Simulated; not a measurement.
# Nudged elastic band run: C3H5NS

The input (input.yaml):

```yaml
crystal:
  periodic: [false, false, false]
  atoms:
    - { symbol: "N", position_ang: [-1.52195, 0.066089, -0.321742] }
    - { symbol: C, position_ang: [-0.203842, -0.146137, 0.02385] }
    - { symbol: C, position_ang: [0.462763, -1.142648, 0.642139] }
    - { symbol: S, position_ang: [2.111575, -0.4878, 0.409471] }
    - { symbol: C, position_ang: [0.954078, 0.722495, -0.373624] }
    - { symbol: H, position_ang: [-2.184763, -0.543697, 0.14405] }
    - { symbol: H, position_ang: [-1.821449, 1.034701, -0.281155] }
    - { symbol: H, position_ang: [0.170543, -2.079296, 1.116595] }
    - { symbol: H, position_ang: [1.003673, 1.714692, 0.101721] }
    - { symbol: H, position_ang: [1.112572, 0.8105, -1.458504] }
magnetization:
  spin_polarized: true
basis:
  gaussian: { orbitals: def2-SVP }
hamiltonian:
  xc: pbe0
neb:
  order_check: false
  images: 4
  f_tol: 0.05
  max_iterations: 60
  climbing: false
  final_atoms:
    - { symbol: "N", position_ang: [-1.67288705, 0.23369203, 0.23006485] }
    - { symbol: C, position_ang: [-0.33311357, 0.05744409, 0.09484995] }
    - { symbol: C, position_ang: [0.45173216, -1.0584247, 0.40071377] }
    - { symbol: S, position_ang: [1.91366913, -0.11927638, 0.1454546] }
    - { symbol: C, position_ang: [0.62084237, 1.03358227, -0.34680373] }
    - { symbol: H, position_ang: [-2.25388451, -0.58948129, 0.31029841] }
    - { symbol: H, position_ang: [-2.08398912, 1.00297606, -0.28089375] }
    - { symbol: H, position_ang: [0.33792918, -2.13685602, 0.46300752] }
    - { symbol: H, position_ang: [0.69574248, 2.04896516, 0.05835493] }
    - { symbol: H, position_ang: [2.40715893, -0.52372222, -1.07224554] }
  initial_path:
    images:
      - { positions_ang: [[-1.52195, 0.066089, -0.321742], [-0.203842, -0.146137, 0.02385], [0.462763, -1.142648, 0.642139], [2.111575, -0.4878, 0.409471], [0.954078, 0.722495, -0.373624], [-2.184763, -0.543697, 0.14405], [-1.821449, 1.034701, -0.281155], [0.170543, -2.079296, 1.116595], [1.003673, 1.714692, 0.101721], [1.112572, 0.8105, -1.458504]] }
      - { positions_ang: [[-1.56150177, 0.06003239, -0.18617434], [-0.27579367, -0.13407148, 0.03713405], [0.44344276, -1.11910228, 0.58123172], [2.09200774, -0.45400625, 0.28342995], [0.87750834, 0.75131224, -0.4082385], [-2.25307687, -0.54803699, 0.23355055], [-1.92139173, 0.99396208, -0.32077952], [0.19242138, -2.0525399, 1.05727311], [0.94218396, 1.7437664, 0.10263987], [1.54739985, 0.70758279, -1.37726589]] }
      - { positions_ang: [[-1.60105354, 0.05397578, -0.05060669], [-0.34774534, -0.12200597, 0.05041809], [0.42412253, -1.09555656, 0.52032445], [2.07244048, -0.42021249, 0.1573889], [0.80093869, 0.78012949, -0.442853], [-2.32139074, -0.55237699, 0.32305111], [-2.02133445, 0.95322316, -0.36040404], [0.21429976, -2.0257838, 0.99795122], [0.88069491, 1.77284079, 0.10355873], [1.9822277, 0.60466557, -1.29602778]] }
      - { positions_ang: [[-1.63124095, 0.08749639, 0.05975468], [-0.37359965, -0.08128975, 0.06461808], [0.42191636, -1.07871189, 0.4720394], [2.0328593, -0.34650777, 0.10458562], [0.73429156, 0.84234694, -0.43748894], [-2.33521504, -0.56153384, 0.35630079], [-2.07384248, 0.94687818, -0.36035179], [0.247777, -2.0372958, 0.86723373], [0.81910881, 1.83969542, 0.09488552], [2.24114508, 0.33782113, -1.21877609]] }
      - { positions_ang: [[-1.652064, 0.16059421, 0.14490977], [-0.35335661, -0.01192283, 0.07973402], [0.43682426, -1.0685683, 0.43637658], [1.97326422, -0.23289207, 0.12502011], [0.67756697, 0.9379646, -0.39214634], [-2.29454978, -0.57550757, 0.3332996], [-2.0789158, 0.97492712, -0.32062277], [0.29285309, -2.08707591, 0.66512062], [0.75742564, 1.94433029, 0.07662022], [2.32415201, -0.09295055, -1.14551081]] }
      - { positions_ang: [[-1.67288705, 0.23369203, 0.23006485], [-0.33311357, 0.05744409, 0.09484995], [0.45173216, -1.0584247, 0.40071377], [1.91366913, -0.11927638, 0.1454546], [0.62084237, 1.03358227, -0.34680373], [-2.25388451, -0.58948129, 0.31029841], [-2.08398912, 1.00297606, -0.28089375], [0.33792918, -2.13685602, 0.46300752], [0.69574248, 2.04896516, 0.05835493], [2.40715893, -0.52372222, -1.07224554]] }
```

Command:

```bash
$ dft run input.yaml --threads 2 --pin off --max-ram 3072MiB --backend cpu --events-out ev --progress --plain --runs-dir out
```

Output, in part (warnings, iteration lines, the closing report on the highest movable image, with atoms numbered from 0):

```
NEB end point (image 0): max|allowed force component| = 1.839e-2 eV/Å (the criterion of neb.relax_end_points is 1.000e-2)
NEB end point (image 5): max|allowed force component| = 8.103e-3 eV/Å (the criterion of neb.relax_end_points is 1.000e-2)
NEB iter   1: max|band force component| = 6.801e0 eV/Å  barrier→ = 4.2948 eV  barrier← = 1.8537 eV  Δτ_max = 0.2000 Å  (204 SCF iters)
NEB iter   2: max|band force component| = 2.725e0 eV/Å  barrier→ = 3.1944 eV  barrier← = 0.7533 eV  Δτ_max = 0.2000 Å  (138 SCF iters)
NEB iter   3: max|band force component| = 7.579e-1 eV/Å  barrier→ = 2.8637 eV  barrier← = 0.4226 eV  Δτ_max = 0.1556 Å  (136 SCF iters)
NEB iter   4: max|band force component| = 7.520e-1 eV/Å  barrier→ = 2.7463 eV  barrier← = 0.3052 eV  Δτ_max = 0.0501 Å  (133 SCF iters)
NEB iter   5: max|band force component| = 2.847e-1 eV/Å  barrier→ = 2.7507 eV  barrier← = 0.3096 eV  Δτ_max = 0.0594 Å  (134 SCF iters)
NEB iter   6: max|band force component| = 1.898e-1 eV/Å  barrier→ = 2.7205 eV  barrier← = 0.2794 eV  Δτ_max = 0.0420 Å  (136 SCF iters)
NEB iter   7: max|band force component| = 1.877e-1 eV/Å  barrier→ = 2.7045 eV  barrier← = 0.2634 eV  Δτ_max = 0.0872 Å  (130 SCF iters)
NEB iter   8: max|band force component| = 3.207e-1 eV/Å  barrier→ = 2.6779 eV  barrier← = 0.2368 eV  Δτ_max = 0.0384 Å  (137 SCF iters)
NEB iter   9: max|band force component| = 2.019e-1 eV/Å  barrier→ = 2.6977 eV  barrier← = 0.2566 eV  Δτ_max = 0.0437 Å  (138 SCF iters)
NEB iter  10: max|band force component| = 7.369e-2 eV/Å  barrier→ = 2.6987 eV  barrier← = 0.2576 eV  Δτ_max = 0.0457 Å  (137 SCF iters)
NEB iter  11: max|band force component| = 1.175e-1 eV/Å  barrier→ = 2.7014 eV  barrier← = 0.2603 eV  Δτ_max = 0.0227 Å  (121 SCF iters)
NEB iter  12: max|band force component| = 6.414e-2 eV/Å  barrier→ = 2.6923 eV  barrier← = 0.2512 eV  Δτ_max = 0.0226 Å  (118 SCF iters)
NEB iter  13: max|band force component| = 8.136e-2 eV/Å  barrier→ = 2.6875 eV  barrier← = 0.2464 eV  Δτ_max = 0.0222 Å  (119 SCF iters)
NEB iter  14: max|band force component| = 7.860e-2 eV/Å  barrier→ = 2.6757 eV  barrier← = 0.2346 eV  Δτ_max = 0.0223 Å  (122 SCF iters)
NEB iter  15: max|band force component| = 8.073e-2 eV/Å  barrier→ = 2.6644 eV  barrier← = 0.2232 eV  Δτ_max = 0.0227 Å  (120 SCF iters)
NEB iter  16: max|band force component| = 6.451e-2 eV/Å  barrier→ = 2.6435 eV  barrier← = 0.2024 eV  Δτ_max = 0.0456 Å  (122 SCF iters)
NEB iter  17: max|band force component| = 4.801e-2 eV/Å  barrier→ = 2.6241 eV  barrier← = 0.1830 eV  Δτ_max = 0.0000 Å  (263 SCF iters)
Total energy: -15497.80756880 eV, -569.5339233622 hartree
Atom 0 at    -1.660948     0.189891     0.203955 Å, force    -0.039167     0.000218     0.044302 eV/Å
Atom 1 at    -0.306014     0.052889     0.166683 Å, force    -0.032230     0.052302     0.023404 eV/Å
Atom 2 at     0.484638    -1.054396     0.560698 Å, force    -0.008381     0.004853    -0.020806 eV/Å
Atom 3 at     1.958952    -0.213341     0.178397 Å, force    -0.090391     0.123647    -0.162597 eV/Å
Atom 4 at     0.650282     0.992723    -0.255998 Å, force    -0.122151     0.105483     0.097740 eV/Å
Atom 5 at    -2.209330    -0.656700     0.129074 Å, force    -0.008562    -0.008543     0.010505 eV/Å
Atom 6 at    -2.037691     0.971181    -0.316267 Å, force    -0.022095     0.002768     0.023311 eV/Å
Atom 7 at     0.335935    -2.133407     0.565979 Å, force     0.023704     0.011550    -0.064682 eV/Å
Atom 8 at     0.784269     2.049019    -0.031880 Å, force    -0.072320     0.088119     0.069216 eV/Å
Atom 9 at     2.083106    -0.248959    -1.197839 Å, force     0.371594    -0.380397    -0.020393 eV/Å
Dipole moment:    -0.152947    -0.110593    -0.259013 e Å
```

The forces met the threshold. Neighbouring images differ by up to 1.9 eV, so the band resolves the path poorly. No image climbed, so the highest image needn't sit at the top of the path. The orbitals stay closed-shell, which can raise the energy where a bond breaks towards radicals; this wasn't checked here.

Final band (atoms are numbered from 1 in the order of the input):

```tsv
image	path coordinate (Å)	energy (kJ/mol)	C5–H10 (Å)	S4–H10 (Å)
0	0.00	0.0	1.10	2.48
1	0.57	10.9	1.10	2.38
2	1.14	72.4	1.13	2.04
3	1.70	251.6	1.52	1.56
4	2.27	253.2	2.12	1.38
5	2.84	235.5	2.48	1.37
```

Time of the run: 2.2 min on 2 threads of Intel(R) Xeon(R) 6975P-C (Granite Rapids), on a shared host, peak memory 0.31 GiB.
